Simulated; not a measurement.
# C2H2S (ethynethiol), step by step

We compute a series of 8 runs (HF/def2-SV(P), UHF/def2-SV(P)) of C2H2S. 

The calculation is run with an electronic-structure code.

## (1) The molecule

C2H2S has 5 atoms, charge 0, and is taken as a singlet. SMILES: `C#CS`. The shape is that of a PBE0-D4/def2-TZVP optimisation.

Bond lengths: C1–C2 1.204 Å, C2–S3 1.679 Å, C1–H4 1.064 Å, S3–H5 1.346 Å. Angles: C1–C2–S3 175.2°, C2–C1–H4 179.3°, C2–S3–H5 96.7°.

## (2) A single-point energy at HF/def2-SV(P) (run 1)

The input, job.yaml:

```yaml
crystal:
  periodic: [false, false, false]
  atoms:
    - symbol: C
      position_ang: [-1.196800, -0.342000, 0.001900]
    - symbol: C
      position_ang: [0.000700, -0.223700, 0.026100]
    - symbol: S
      position_ang: [1.678900, -0.197600, 0.083400]
    - symbol: H
      position_ang: [-2.256800, -0.433400, -0.021800]
    - symbol: H
      position_ang: [1.823900, 1.123100, -0.131000]
basis:
  gaussian:
    orbitals: def2-SV_P_.json
hamiltonian:
  xc: hf
output: {orbitals: {seedname: orbitals}}
```

The basis set def2-SV(P) is read from a file made from the Basis Set Exchange's data (not shown).

Started as:

```sh
dft run job.yaml --threads 1 --pin off --max-ram 2610MiB --events-out events.jsonl --progress --plain --runs-dir runs
```

Output:

```text
Warning: RAYON_NUM_THREADS=1 ignored (pool sized by the plan → 1); use --threads N
Functional definition: HF
  name "HF"
  exchange = exact_x
  correlation = 0
514 factors; integrals over basis functions are off by at most 1.2e-3 eV
mean field evaluation 1: about -12900.4770 eV, gradient 2.4e1 eV
mean field evaluation 2: about -12900.4864 eV, gradient 2.4e1 eV
mean field evaluation 4: about -12902.4031 eV, gradient 3.3e0 eV
mean field evaluation 8: about -12902.4481 eV, gradient 5.3e-4 eV
mean field -12902.44808075 eV, -474.1562213741 hartree, gradient 8.1e-6 eV, S^2 0.000000; 0 other end points of the search recorded, 0 dependent functions left out
reference -12902.44808075 eV, -474.1562213741 hartree; 15, 15 occupied and 35, 35 virtual orbitals, 514 factors
Total energy: -12902.44808075 eV, -474.1562213741 hartree
```

Run time: 0.44 s. Hardware: 1 thread of Arm Neoverse V1, shared host.

## (3) A single-point energy at UHF/def2-SV(P) (fill excite 0 0, maximum overlap yes) (run 2)

The input, job.yaml:

```yaml
basis:
  gaussian:
    orbitals: def2-SV_P_.json
    initial_orbitals: start.molden
    maximum_overlap: true
crystal:
  periodic: [false, false, false]
  atoms:
    - {symbol: C, position_ang: [-1.196800, -0.342000, 0.001900]}
    - {symbol: C, position_ang: [0.000700, -0.223700, 0.026100]}
    - {symbol: S, position_ang: [1.678900, -0.197600, 0.083400]}
    - {symbol: H, position_ang: [-2.256800, -0.433400, -0.021800]}
    - {symbol: H, position_ang: [1.823900, 1.123100, -0.131000]}
output: {orbitals: {seedname: orbitals}}
magnetization: {spin_polarized: true, initial_magnetization: 0}
hamiltonian: {xc: hf}
```

The basis set def2-SV(P) is read from a file made from the Basis Set Exchange's data (not shown).

Started as:

```sh
dft run job.yaml --threads 1 --pin off --max-ram 2610MiB --events-out events.jsonl --progress --plain --runs-dir runs
```

Output:

```text
Warning: RAYON_NUM_THREADS=1 ignored (pool sized by the plan → 1); use --threads N
Functional definition: HF
  name "HF"
  exchange = exact_x
  correlation = 0
these checks for a lower state are left out or cut short: stability, starts, cluster_reference, orbital_swaps, neighbouring_geometries, increment
514 factors; integrals over basis functions are off by at most 1.2e-3 eV
mean field evaluation 1: about -12896.1178 eV, gradient 8.6e0 eV
mean field evaluation 2: about -12896.8501 eV, gradient 4.3e0 eV
mean field evaluation 4: about -12897.1227 eV, gradient 1.4e0 eV
mean field evaluation 8: about -12897.2055 eV, gradient 2.3e-1 eV
mean field evaluation 16: about -12897.2019 eV, gradient 2.0e-1 eV
mean field evaluation 32: about -12897.1672 eV, gradient 4.4e-1 eV
mean field evaluation 64: about -12897.1713 eV, gradient 5.9e-1 eV
mean field evaluation 96: about -12897.1676 eV, gradient 4.6e-1 eV
mean field evaluation 128: about -12897.1563 eV, gradient 3.7e-1 eV
Error: no stationary point was reached in which each spin's given orbitals stay at least half filled
```

Wall time 3.9 s (1 thread of Arm Neoverse V1, shared host).

The job broke off with an error.

Runs 3 to 4 aren't shown in full; the table further down has their settings and results.

## (4) The doublet cation: a single-point energy at UHF/def2-SV(P) (fill hole 2, maximum overlap yes) (run 5)

The input, job.yaml:

```yaml
crystal:
  periodic: [false, false, false]
  atoms:
    - {symbol: C, position_ang: [-1.196800, -0.342000, 0.001900]}
    - {symbol: C, position_ang: [0.000700, -0.223700, 0.026100]}
    - {symbol: S, position_ang: [1.678900, -0.197600, 0.083400]}
    - {symbol: H, position_ang: [-2.256800, -0.433400, -0.021800]}
    - {symbol: H, position_ang: [1.823900, 1.123100, -0.131000]}
basis:
  gaussian:
    orbitals: def2-SV_P_.json
    initial_orbitals: start.molden
    maximum_overlap: true
total_charge: 1
magnetization:
  spin_polarized: true
  initial_magnetization: 1
hamiltonian:
  xc: hf
```

The basis set def2-SV(P) is read from a file made from the Basis Set Exchange's data (not shown).

Started as:

```sh
dft run job.yaml --threads 1 --pin off --max-ram 2610MiB --events-out events.jsonl --progress --plain --runs-dir runs
```

Output (excerpt; [...] marks lines left out):

```text
Warning: RAYON_NUM_THREADS=1 ignored (pool sized by the plan → 1); use --threads N
Functional definition: HF
  name "HF"
[...]
514 factors; integrals over basis functions are off by at most 1.2e-3 eV
[...]
mean field -12610.09771174 eV, -463.4125434751 hartree, gradient 4.1e-6 eV, S^2 1.076221; 0 other end points of the search recorded, 0 dependent functions left out
reference -12610.09771174 eV, -463.4125434751 hartree; 15, 14 occupied and 35, 36 virtual orbitals, 514 factors
Total energy: -12610.09771174 eV, -463.4125434751 hartree
Checks for a lower state left out: stability, starts, cluster_reference, orbital_swaps, neighbouring_geometries, increment
```

Wall time 1 s (1 thread of Arm Neoverse V1, shared host).

Runs 6 to 7 aren't shown in full; the table further down has their settings and results.

## (5) The doublet cation: the energy at UHF/def2-SV(P) (run 8)

The input, input.yaml:

```yaml
crystal:
  periodic: [false, false, false]
  atoms:
    - symbol: C
      position_ang: [-1.196800, -0.342000, 0.001900]
    - symbol: C
      position_ang: [0.000700, -0.223700, 0.026100]
    - symbol: S
      position_ang: [1.678900, -0.197600, 0.083400]
    - symbol: H
      position_ang: [-2.256800, -0.433400, -0.021800]
    - symbol: H
      position_ang: [1.823900, 1.123100, -0.131000]
basis:
  gaussian:
    orbitals: def2-SV_P_.json
total_charge: 1
magnetization:
  spin_polarized: true
  initial_magnetization: 1
hamiltonian:
  xc: hf
```

The basis set def2-SV(P) is read from a file made from the Basis Set Exchange's data (not shown).

Started as:

```sh
dft run input.yaml --threads 1 --pin off --max-ram 2610MiB --events-out events.jsonl --progress --plain --runs-dir runs
```

Output:

```text
Warning: RAYON_NUM_THREADS=1 ignored (pool sized by the plan → 1); use --threads N
Functional definition: HF
  name "HF"
  exchange = exact_x
  correlation = 0
514 factors; integrals over basis functions are off by at most 1.2e-3 eV
mean field evaluation 1: about -12890.5789 eV, gradient 2.2e1 eV
mean field evaluation 2: about -12890.5879 eV, gradient 2.2e1 eV
mean field evaluation 4: about -12893.8326 eV, gradient 2.4e0 eV
mean field evaluation 8: about -12893.9596 eV, gradient 4.0e-1 eV
mean field evaluation 16: about -12884.6168 eV, gradient 2.5e1 eV
mean field evaluation 32: about -12893.1662 eV, gradient 3.9e0 eV
mean field -12893.98158326 eV, -473.8450833300 hartree, gradient 1.6e-5 eV, S^2 0.898271; 1 other end points of the search recorded, 0 dependent functions left out
reference -12893.98158326 eV, -473.8450833300 hartree; 15, 14 occupied and 35, 36 virtual orbitals, 514 factors
Total energy: -12893.98158326 eV, -473.8450833300 hartree
```

Run time: 0.72 s. Hardware: 1 thread of Arm Neoverse V1, shared host.

## (6) All runs side by side

| run | level | starting guess | maximum overlap | partner | energy (Eh) | wall time |
| --- | --- | --- | --- | --- | --- | --- |
| 1 | HF/def2-SV(P) | – | – | base | -474.156221 | 0.44 s |
| 2 | UHF/def2-SV(P) (fill excite 0 0, maximum overlap yes) | ground-state orbitals | yes | excited | crashed | 3.9 s |
| 3 | UHF/def2-SV(P) | – | – | triplet | -473.985131 | 2.2 s |
| 4 | UHF/def2-SV(P) (fill excite 0 1, maximum overlap yes) | ground-state orbitals | yes | excited | -473.848171 | 2 s |
| 5 | UHF/def2-SV(P) (fill hole 2, maximum overlap yes) | ground-state orbitals | yes | core hole | -463.412543 | 1 s |
| 6 | UHF/def2-SV(P) (fill hole 1, maximum overlap yes) | ground-state orbitals | yes | core hole | -463.391368 | 1 s |
| 7 | UHF/def2-SV(P) (fill hole 12, maximum overlap yes) | ground-state orbitals | yes | valence hole | -473.709386 | 0.62 s |
| 8 | UHF/def2-SV(P) | – | – | cation | -473.845083 | 0.72 s |

## (7) What came out

| quantity | value |
| --- | --- |
| doublet cation, run 8: total energy | -473.84508 Eh |
| doublet cation, run 8: ⟨S²⟩ | 0.898 |
| vertical ionisation energy (to the doublet cation) | 8.466 eV |
| vertical energy of the triplet above the singlet | 4.656 eV |

**Reading.** The vertical ionisation energy comes to 8.47 eV (195 kcal/mol). The negative HOMO energy of the first species, 9.51 eV, lies 1.04 eV above that difference. At this shape the triplet lies 4.66 eV (449 kJ/mol) above the singlet. Spin contamination of the reference: run 4 ⟨S²⟩ = 1.03, run 6 ⟨S²⟩ = 1.20, run 5 ⟨S²⟩ = 1.08, run 8 ⟨S²⟩ = 0.90. Where it is this large, the reference is a mixture of spin states, and values that rest on it are in doubt. All runs together took 12 s, the longest 3.9 s. 1 of the 8 runs did not end normally.
